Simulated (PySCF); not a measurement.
**U-r2SCAN/cc-pVTZ run of PO (Phosphorus monoxide)**

Aim: the vertical doublet–quartet gap of PO (Phosphorus monoxide) at U-r2SCAN/cc-pVTZ, from 2 runs. Input form: a Python script.

Program for the calculation: PySCF 2.14.0.

4 further runs of the same task are left out: 4 set aside as unsound or not needed.

## Step 1: The molecule

The species is PO (2 atoms), meant as a doublet with charge 0. SMILES: `O=[P]`. The shape is that of a PBE0-D4/def2-TZVP optimisation.

Bond lengths: O1–P2 1.474 Å.

## Step 2: The energy at U-r2SCAN/cc-pVTZ

run.py reads:

```python
# Phosphorus monoxide
from pyscf import gto, dft

mol = gto.M(
    atom=[
    ('O', (0.000000, -0.000000, -0.009450)),
    ('P', (-0.000000, 0.000000, 1.464540)),
],
    basis='cc-pvtz',
    max_memory=1860,
    spin=1,
    verbose=4,
)

mf = dft.UKS(mol, xc='r2scan')
mf.grids.level = 5
mf.conv_tol = 1e-10
mf.kernel()
if not mf.converged:
    mf = mf.newton().run(mf.mo_coeff, mf.mo_occ)

energy = mf.e_tot
print('Final energy', energy)
```

The run is started by

```sh
$ OMP_NUM_THREADS=1 python run.py
```

The program printed:

```text
PySCF version 2.14.0

[INPUT] num. atoms = 2
[INPUT] num. electrons = 23
[INPUT] charge = 0
[INPUT] spin (= nelec alpha-beta = 2S) = 1
[INPUT] symmetry False subgroup None
[INPUT] Mole.unit = angstrom
[INPUT] Symbol           X                Y                Z      unit          X                Y                Z       unit  Magmom
[INPUT]  1 O      0.000000000000   0.000000000000  -0.009450000000 AA    0.000000000000   0.000000000000  -0.017857911877 Bohr   0.0
[INPUT]  2 P      0.000000000000   0.000000000000   1.464540000000 AA    0.000000000000   0.000000000000   2.767579498471 Bohr   0.0

nuclear repulsion = 43.0812049677406
number of shells = 18
number of NR pGTOs = 101
number of NR cGTOs = 64
basis = cc-pvtz
ecp = {}

[... 35 lines left out ...]
[... the frontier-level lines of each cycle are left out ...]
[... 3 lines left out ...]
[... 50 lines left out ...]
converged SCF energy = -416.519254450778  <S^2> = 0.75673772  2S+1 = 2.0067264
Final energy -416.5192544507779
```

Wall time 14 s (1 thread of Arm Neoverse V2, shared host); peak memory 0.34 GiB.

## Step 3: The quartet, same level

input.py reads:

```python
from pyscf import gto, dft

mol = gto.M(
    atom='''
O      0.000000     0.000000    -0.017858
P      0.000000     0.000000     2.767579
''',
    charge=0,
    unit='bohr',
    basis='cc-pvtz',
    verbose=3,
    max_memory=1860,
    spin=3,
)

ks = dft.UKS(mol)
ks.xc = 'r2scan'
ks.grids.level = 5
ks.conv_tol = 1e-10
ks.kernel()
if not ks.converged:
    ks = ks.newton().run(ks.mo_coeff, ks.mo_occ)

etot = ks.e_tot
print('E = %.10f Eh' % etot)
```

The run is started by

```sh
$ OMP_NUM_THREADS=1 python input.py
```

The program printed:

```text
WARN: HOMO -0.158541207966583 >= LUMO -0.399695242336644

WARN: HOMO -0.0706528430624383 >= LUMO -0.164844817352613

WARN: HOMO -0.195413835045085 >= LUMO -0.29473760376584

WARN: HOMO -0.203421859743547 >= LUMO -0.299541267561455

WARN: HOMO -0.199240089225719 >= LUMO -0.296268886439332

WARN: HOMO -0.200303386614002 >= LUMO -0.295876775792291

WARN: HOMO -0.200017304198497 >= LUMO -0.295128424317408

WARN: HOMO -0.200193711295618 >= LUMO -0.295086774878158

WARN: HOMO -0.200208281191209 >= LUMO -0.295050914570012

WARN: HOMO -0.200217431076742 >= LUMO -0.295046322704742

WARN: HOMO -0.200217388957179 >= LUMO -0.295042465888928

WARN: HOMO -0.200217520640965 >= LUMO -0.29504073387599

WARN: HOMO -0.200217794042251 >= LUMO -0.295040865723813

converged SCF energy = -416.373897962932  <S^2> = 3.7623807  2S+1 = 4.0061856
E = -416.3738979629 Eh
```

Run time: 14 s. Hardware: 1 thread of Arm Neoverse V2, shared host; peak memory 0.34 GiB.

## Step 4: What came out

At U-r2SCAN/cc-pVTZ:

| quantity | value |
| --- | --- |
| doublet: total energy | -416.51925 Eh |
| doublet: dipole moment | 1.84 D |
| doublet: HOMO energy (highest over α and β) | -4.77 eV |
| doublet: LUMO energy (lowest over α and β) | -4.15 eV |
| doublet: ⟨S²⟩ | 0.757 |
| quartet: total energy | -416.37390 Eh |
| quartet: dipole moment | 1.61 D |
| quartet: HOMO energy (highest over α and β) | -5.45 eV |
| quartet: ⟨S²⟩ | 3.762 |
| vertical energy of the quartet above the doublet | 3.955 eV |

In words: At this shape the quartet lies 3.96 eV (382 kJ/mol) above the doublet.
